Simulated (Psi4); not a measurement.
# PBE/cc-pVTZ run of CH3Al (SMILES C[Al])

Aim: the vertical ionisation energy of CH3Al at PBE/cc-pVTZ, from 2 runs. 

The results are computed with Psi4 1.11.

1 further run of the same task is left out (set aside as unsound or not needed).

### 1 Starting point

CH3Al: 5 atoms, total charge 0, spin state singlet. SMILES: `C[Al]`. The shape is that of a PBE0-D4/def2-TZVP optimisation.

Bond lengths: C1–Al2 1.988 Å, C1–H3 1.098 Å, C1–H4 1.098 Å, C1–H5 1.098 Å. Angles: Al2–C1–H3 111.8°, Al2–C1–H4 111.8°, Al2–C1–H5 111.8°, H3–C1–H4 107.1°, H3–C1–H5 107.1°, H4–C1–H5 107.1°.

### 2 The energy at PBE/cc-pVTZ

input.in

```
memory 2.2 GB

molecule {
  0 1
  C
  Al 1 1.988132
  H 1 1.09803 2 111.78686
  H 1 1.098035 3 107.05989 2 -122.7344
  H 1 1.098033 3 107.06034 4 -114.53073
  symmetry c1
}

set globals {
  basis cc-pVTZ
  reference rks
  puream true
  e_convergence 1e-09
  d_convergence 1e-08
  scf_type pk
  dft_radial_points 99
  dft_spherical_points 590
}

energy_value, wavefunction = energy('pbe', return_wfn=True)
oeprop(wavefunction, 'DIPOLE', 'MAYER_INDICES', 'QUADRUPOLE', title='PBE')
```

Started as:

```sh
$ psi4 -n 1 input.in input.out
```

input.out:

```text
[...]
  Running in c1 symmetry.
[...]
  Nuclear repulsion =   38.261471409279508
[...]
  Multiplicity = 1
[...]
  Nalpha       = 11
  Nbeta        = 11
[...]
    Number of basis functions: 106
[...]
   @RKS iter   1:  -281.66007534161321   -6.60380e-02   9.18532e-03 DIIS/ADIIS
[...]
   @RKS iter  11:  -282.13040406273564   -4.79190e-11   8.79492e-09 DIIS
[...]
    Orbital Energies [Eh]
    ---------------------
    Doubly Occupied:
       1A    -55.398005     2A     -9.848279     3A     -3.929153
       4A     -2.535253     5A     -2.535253     6A     -2.525287
       7A     -0.605946     8A     -0.344629     9A     -0.344628
      10A     -0.306426    11A     -0.170555
[...]
  @RKS Final Energy:  -282.13040406273564
   => Energetics <=
    Nuclear Repulsion Energy =             38.2614714092795083
    One-Electron Energy =                -465.9704535458774899
    Two-Electron Energy =                 170.5066487980565171
    DFT Exchange-Correlation Energy =     -24.9280707241941641
    Empirical Dispersion Energy =           0.0000000000000000
    VV10 Nonlocal Energy =                  0.0000000000000000
    Total Energy =                       -282.1304040627356358
[...]
 Multipole Moments:
 ------------------------------------------------------------------------------------
     Multipole            Electronic (a.u.)      Nuclear  (a.u.)        Total (a.u.)
 ------------------------------------------------------------------------------------
 L = 1.  Multiply by 2.5417464519 to convert [e a0] to [Debye]
 Dipole X            :         -0.0000082            0.0000075           -0.0000007
 Dipole Y            :          0.0000132           -0.0000115            0.0000017
 Dipole Z            :          5.0237813           -5.3419220           -0.3181406
 Magnitude           :                                                    0.3181406
 L = 2.  Multiply by 1.3450342976 to convert [e a0^2] to [Debye ang]
 Quadrupole XX       :        -19.8656970            5.5687133          -14.2969837
 Quadrupole XY       :         -0.0000064            0.0000128            0.0000064
[...]
```

It took 24 s on 1 thread of Intel Xeon Platinum 8259CL at 2.50GHz (Skylake/Cascade Lake), shared host; peak memory 1.1 GiB.

### 3 The doublet cation: energy and gradient at UPBE/cc-pVTZ

job.in

```
memory 2200 MB

molecule m {
  1 2
  C
  Al 1 R2
  H 1 R3 2 A3
  H 1 R4 3 A4 2 D4
  H 1 R5 3 A5 4 D5

  R2 = 1.988132
  R3 = 1.09803
  A3 = 111.78686
  R4 = 1.098035
  A4 = 107.05989
  D4 = -122.7344
  R5 = 1.098033
  A5 = 107.06034
  D5 = -114.53073
  symmetry c1
}

set {
  basis                cc-pVTZ
  reference            uks
  puream               true
  e_convergence        1e-09
  d_convergence        1e-08
  scf_type             pk
  dft_radial_points    99
  dft_spherical_points 590
  maxiter              100
}

e_tot, wfn = gradient('pbe', return_wfn=True)
oeprop(wfn, 'LOWDIN_CHARGES', 'MAYER_INDICES', 'MULLIKEN_CHARGES')
```

Started as:

```sh
$ psi4 -i job.in -o job.out -n 1
```

job.out:

```text
[...]
  Running in c1 symmetry.
[...]
  Nuclear repulsion =   38.261471409279508
[...]
  Multiplicity = 2
[...]
  Nalpha       = 11
  Nbeta        = 10
[...]
    Number of basis functions: 106
[...]
   @UKS iter   1:  -281.40306189411024    1.90975e-01   8.66067e-03 ADIIS/DIIS
[...]
   @UKS iter  12:  -281.84905963558970   -4.09273e-12   3.93968e-09 DIIS
[...]
   @S^2 Observed:                7.539099156E-01
[...]
  @UKS Final Energy:  -281.84905963558970
   => Energetics <=
    Nuclear Repulsion Energy =             38.2614714092795083
    One-Electron Energy =                -460.0700750324574528
    Two-Electron Energy =                 164.6446626690675998
    DFT Exchange-Correlation Energy =     -24.6851186814793451
    Empirical Dispersion Energy =           0.0000000000000000
    VV10 Nonlocal Energy =                  0.0000000000000000
    Total Energy =                       -281.8490596355896969
[...]
 Multipole Moments:
 ------------------------------------------------------------------------------------
     Multipole            Electronic (a.u.)      Nuclear  (a.u.)        Total (a.u.)
 ------------------------------------------------------------------------------------
 L = 1.  Multiply by 2.5417464519 to convert [e a0] to [Debye]
 Dipole X            :         -0.0000061            0.0000075            0.0000014
 Dipole Y            :          0.0000093           -0.0000115           -0.0000021
 Dipole Z            :          5.8908160           -5.3419220            0.5488940
 Magnitude           :                                                    0.5488940
[...]
  -Total Gradient:
     Atom            X                  Y                   Z
    ------   -----------------  -----------------  -----------------
       1       -0.000001271151     0.000002281552     0.013459325808
       2       -0.000000002039    -0.000000175935     0.005830037283
       3        0.000000340733    -0.005573990718    -0.006429544650
       4       -0.004824510562     0.002785834177    -0.006430322996
       5        0.004825465151     0.002786061065    -0.006429755483
[...]
  Mulliken Charges: (a.u.)
   Center  Symbol    Alpha    Beta     Spin     Total
       1     C     3.29324  2.98448  0.30876 -0.27773
       2    AL     6.43545  5.75971  0.67574  0.80484
       3     H     0.42377  0.41860  0.00517  0.15763
       4     H     0.42377  0.41860  0.00517  0.15763
       5     H     0.42377  0.41860  0.00517  0.15763
   Total alpha = 11.00000, Total beta = 10.00000, Total charge =  1.00000
  Lowdin Charges: (a.u.)
   Center  Symbol    Alpha    Beta     Spin     Total
       1     C     3.05893  2.82860  0.23033  0.11247
[...]
```

Wall time 55 s (1 thread of Intel Xeon Platinum 8259CL at 2.50GHz (Skylake/Cascade Lake), shared host); peak memory 1.1 GiB.

### 4 Summary of results

At PBE/cc-pVTZ:

| quantity | value |
| --- | --- |
| singlet CH3Al: total energy | -282.13040 Eh |
| singlet CH3Al: dipole moment | 0.81 D |
| singlet CH3Al: HOMO energy | -4.64 eV |
| singlet CH3Al: LUMO energy | -2.08 eV |
| singlet CH3Al: HOMO–LUMO gap | 2.56 eV |
| doublet cation: total energy | -281.84906 Eh |
| doublet cation: HOMO energy (highest over α and β) | -12.09 eV |
| doublet cation: LUMO energy (lowest over α and β) | -10.65 eV |
| doublet cation: ⟨S²⟩ | 0.754 |
| doublet cation: largest force on an atom | 0.692 eV/Å |
| vertical ionisation energy (to the doublet cation) | 7.656 eV |

**Reading.** The vertical ionisation energy comes to 7.66 eV (177 kcal/mol). The negative HOMO energy of the first species, 4.64 eV, lies 3.01 eV below that difference.
